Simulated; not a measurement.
# One shape, several levels: singlet CH2FO−

Aim: a comparison of 3 runs (r2SCAN/STO-3G, MP2/STO-3G, CCSDT(Q)/STO-3G) of singlet CH2FO−. 

Program for the calculation: unnamed code.

56 further runs of the same task are left out: 56 set aside as unsound or not needed.

**1. The structure to begin with**

CH2FO− has 5 atoms, charge -1, and is taken as a singlet. As SMILES of the parent species, `[O]CF`. The shape is that of a PBE0-D4/def2-TZVP optimisation. That shape belongs to the parent species and isn't relaxed for this state.

Bond lengths: O1–C2 1.303 Å, C2–F3 1.376 Å, C2–H4 1.109 Å, C2–H5 1.109 Å. Angles: O1–C2–F3 115.4°, O1–C2–H4 109.4°, O1–C2–H5 109.4°, F3–C2–H4 107.5°, F3–C2–H5 107.5°, H4–C2–H5 107.3°.

**2. The energy at r2SCAN/STO-3G (run 1)**

run.yaml

```yaml
crystal:
  periodic: [false, false, false]
  atoms:
    - {symbol: O, position_ang: [-1.122700, 0.202700, 0.610000]}
    - {symbol: C, position_ang: [-0.009600, -0.012300, -0.033000]}
    - {symbol: F, position_ang: [1.105500, -0.174700, 0.757200]}
    - {symbol: H, position_ang: [-0.112900, -0.924800, -0.655200]}
    - {symbol: H, position_ang: [0.189500, 0.835500, -0.720300]}
basis:
  gaussian: {orbitals: STO-3G}
accuracy: high
total_charge: -1
hamiltonian: {xc: {name: r2SCAN}}
```

Started as:

```console
dft run run.yaml --threads 1 --pin off --max-ram 2610MiB --events-out events.jsonl --progress --plain --runs-dir runs
```

Log:

```text
Warning: RAYON_NUM_THREADS=1 ignored (pool sized by the plan → 1); use --threads N
Functional definition: r2SCAN
  name "r2SCAN"
  parameter k0 = 0.174
  parameter k1 = 0.065
  parameter a1 = 4.9479
  exchange = r2scan_x(k0 = k0, k1 = k1, a1 = a1)
  correlation = r2scan_c
298 factors; integrals over basis functions are off by at most 3.5e-8 eV
mean field evaluation 1: about -5740.3917 eV, gradient 3.3e1 eV
mean field evaluation 2: about -5710.1435 eV, gradient 1.2e2 eV
mean field evaluation 4: about -5744.0477 eV, gradient 2.2e0 eV
mean field evaluation 8: about -5744.0105 eV, gradient 5.1e-2 eV
mean field evaluation 16: about -5744.0105 eV, gradient 1.6e-8 eV
mean field -5744.01047908 eV, -211.0884916762 hartree, gradient 4.7e-8 eV, S^2 0.000000; 0 other end points of the search recorded, 0 dependent functions left out
reference -5744.01047934 eV, -211.0884916857 hartree; 13, 13 occupied and 4, 4 virtual orbitals, 298 factors
Total energy: -5744.01047934 eV, -211.0884916857 hartree
```

Wall time 1.7 s (1 thread of Arm Neoverse V2, shared host); peak memory 0.13 GiB.

**3. A single-point energy at MP2/STO-3G (run 2)**

in.yaml

```yaml
crystal:
  periodic: [false, false, false]
  atoms:
    - {symbol: O, position_ang: [-1.122700, 0.202700, 0.610000]}
    - {symbol: C, position_ang: [-0.009600, -0.012300, -0.033000]}
    - {symbol: F, position_ang: [1.105500, -0.174700, 0.757200]}
    - {symbol: H, position_ang: [-0.112900, -0.924800, -0.655200]}
    - {symbol: H, position_ang: [0.189500, 0.835500, -0.720300]}
basis:
  gaussian:
    orbitals: STO-3G
total_charge: -1
correlation:
  method: mp2
  frozen_orbitals: {C: 1, F: 1, H: 0, O: 1}
accuracy: high
```

Started as:

```console
dft run in.yaml --threads 1 --pin off --max-ram 2610MiB --events-out events.jsonl --progress --plain --runs-dir runs
```

Log:

```text
Warning: RAYON_NUM_THREADS=1 ignored (pool sized by the plan → 1); use --threads N
Functional definition: HF
  name "HF"
  exchange = exact_x
  correlation = 0
298 factors; integrals over basis functions are off by at most 3.5e-8 eV
mean field evaluation 1: about -5715.0418 eV, gradient 3.6e1 eV
mean field evaluation 2: about -5715.1992 eV, gradient 3.6e1 eV
mean field evaluation 4: about -5719.2586 eV, gradient 2.2e0 eV
mean field evaluation 8: about -5719.2826 eV, gradient 1.6e-4 eV
mean field -5719.28255867 eV, -210.1797573622 hartree, gradient 2.5e-8 eV, S^2 0.000000; 0 other end points of the search recorded, 0 dependent functions left out
3 core orbitals not correlated: weight in the atoms' cores, before any rotation towards them, 1.000 or more for the frozen orbitals, at most 0.000 for the correlated occupied ones
reference -5719.28255867 eV, -210.1797573622 hartree; 10, 10 occupied and 4, 4 virtual orbitals, 298 factors
second order -2.47314604 eV of doubles, -0.00000000 eV of singles
Total energy: -5721.75570471 eV, -210.2706438027 hartree
```

Run time: 0.08 s. Hardware: 1 thread of Arm Neoverse V2, shared host.

**4. The energy at CCSDT(Q)/STO-3G (run 3)**

job.yaml

```yaml
crystal:
  periodic: [false, false, false]
  atoms:
    - {symbol: O, position_ang: [-1.122700, 0.202700, 0.610000]}
    - {symbol: C, position_ang: [-0.009600, -0.012300, -0.033000]}
    - {symbol: F, position_ang: [1.105500, -0.174700, 0.757200]}
    - {symbol: H, position_ang: [-0.112900, -0.924800, -0.655200]}
    - {symbol: H, position_ang: [0.189500, 0.835500, -0.720300]}
basis:
  gaussian: {orbitals: STO-3G}
accuracy: high
correlation: {method: ccsdt_q, frozen_orbitals: {C: 1, F: 1, H: 0, O: 1}}
scf: {omitted_lower_state_checks: [cluster_reference, increment]}
total_charge: -1
```

Started as:

```console
dft run job.yaml --threads 1 --pin off --max-ram 2610MiB --events-out events.jsonl --progress --plain --runs-dir runs
```

Log, cut to the lines that bear on the results:

```text
Warning: RAYON_NUM_THREADS=1 ignored (pool sized by the plan → 1); use --threads N
[... 2 set-up lines as earlier in the session ...]
[...]
298 factors; integrals over basis functions are off by at most 3.5e-8 eV
[...]
mean field -5719.28255867 eV, -210.1797573622 hartree, gradient 2.5e-8 eV, S^2 0.000000; 0 other end points of the search recorded, 0 dependent functions left out
3 core orbitals not correlated: weight in the atoms' cores, before any rotation towards them, 1.000 or more for the frozen orbitals, at most 0.000 for the correlated occupied ones
reference -5719.28255867 eV, -210.1797573622 hartree; 10, 10 occupied and 4, 4 virtual orbitals, 298 factors
second order -2.47314604 eV of doubles, -0.00000000 eV of singles
cycle   1  -2.83973646 eV  change   -3.7e-1 eV  update   8.2e-2
[...]
cycle  21  -3.25771584 eV  change   -1.4e-9 eV  update   1.6e-9
perturbative correction -0.00008586 eV, -0.0000031553 hartree
Total energy: -5722.54036037 eV, -210.2994793665 hartree
Checks for a lower state left out: cluster_reference, increment
```

Run time: 0.26 s. Hardware: 1 thread of Arm Neoverse V2, shared host.

**5. The series**

```csv
run,level,frozen core orbitals,energy (Eh),wall time
1,r2SCAN/STO-3G,–,-211.088492,1.7 s
2,MP2/STO-3G,3,-210.270644,0.08 s
3,CCSDT(Q)/STO-3G,3,-210.299479,0.26 s
```

**6. Results**

| quantity | value |
| --- | --- |
| run 3: total energy | -210.29948 Eh |
| run 3: correlation energy (3 core orbitals frozen) | -119.7 mEh |
| run 3: T1 diagnostic | 0.014 |

**Reading.** In runs 1, 2, 3 the basis is minimal, so the values are rough. All runs together took 2 s, the longest 1.7 s.
